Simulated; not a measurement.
Input (RI-MP2/aug-cc-pVTZ): A basis named .json is the Basis Set Exchange file of that set.

Input:
```yaml
crystal:
  periodic: [false, false, false]
  atoms:
    - {symbol: B, position_ang: [-0.00000000, -0.00000000, 0.00000000]}
    - {symbol: F, position_ang: [0.01679907, 1.31515438, 0.03157775]}
    - {symbol: F, position_ang: [1.13083137, -0.67238813, -0.00500122]}
    - {symbol: F, position_ang: [-1.14763045, -0.64276625, -0.02657653]}
basis:
  gaussian:
    orbitals: aug-cc-pVTZ
    fitting: {mean_field: def2-universal-jkfit, correlation: aug-cc-pVTZ-RIFIT.json}
total_charge: 1
magnetization: {spin_polarized: true, initial_magnetization: 1}
correlation: {method: mp2, electrons: outside_noble_gas}
```

Output:

```
WARN dft: RAYON_NUM_THREADS=4 ignored (pool sized by the plan → 4); use --threads N
Functional definition: HF
integrals: 0.11 GiB planned
306 factors; integrals over basis functions are off by at most 8.9e-1 eV
424 factors; integrals over basis functions are off by at most 5.2e-1 eV
mean field: 0.41 GiB planned
mean field evaluation 1: about -8778.6892 eV, gradient 3.2e1 eV
mean field evaluation 2: about -8780.9657 eV, gradient 1.8e1 eV
mean field evaluation 4: about -8781.7682 eV, gradient 5.9e-1 eV
mean field evaluation 8: about -8781.7720 eV, gradient 8.3e-2 eV
mean field evaluation 16: about -8783.0044 eV, gradient 3.3e-2 eV
mean field evaluation 32: about -8780.7394 eV, gradient 3.6e0 eV
mean field evaluation 64: about -8782.6301 eV, gradient 8.4e0 eV
mean field evaluation 96: about -8782.4698 eV, gradient 4.1e0 eV
mean field -8783.00440084 eV, -322.7694583966 hartree, gradient 1.5e-6 eV, S^2 0.755924; 14 other end points of the search recorded, 0 dependent functions left out
4 core orbitals not correlated
reference -8783.00440084 eV, -322.7694583966 hartree; 12, 11 occupied and 168, 169 virtual orbitals, 424 factors
second order -21.68472865 eV of doubles, -0.00000000 eV of singles
Total energy: -8804.68912949 eV, -323.5663574760 hartree
```
